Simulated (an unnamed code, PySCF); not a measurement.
System: sum formula BHCl, charge 0, multiplicity 2. It need not be the lowest isomer of its formula. SMILES: [BH]Cl
Geometry: optimised at B3LYP-D3(BJ)/def2-TZVP (unnamed code).


Wanted: enthalpy of formation at 298 K (from the atomisation energy, B3LYP-D3(BJ)/def2-TZVP harmonic zero-point and thermal terms from PySCF, and the atoms' enthalpies of formation in the G2/97 table, which holds older values for B and Si; no spin-orbit terms, and no core term in the frozen-core levels), in kcal/mol. Correlated levels leave the core frozen unless marked. Open shells are spin-unrestricted. Spin-orbit coupling is left out. Non-relativistic. The coupled-cluster limit lacks core correlation, which all-electron functionals hold. Basis-set limits of correlation are two-point, X^-3; Hartree-Fock from the larger set.

```csv
level,program,enthalpy of formation at 298 K (kcal/mol)
HF-D4/def2-TZVPD,PySCF + dftd4,68.0
BLYP-D3(BJ)/def2-TZVPD,unnamed code + dftd3,32.0
```

Q: Predict the CCSD(T)/CBS(aug-cc-pV(T+d)Z,aug-cc-pV(Q+d)Z) result (unnamed code).

A: 34.3 kcal/mol, so BLYP-D3(BJ)/def2-TZVPD differs from it by -2.3 kcal/mol.
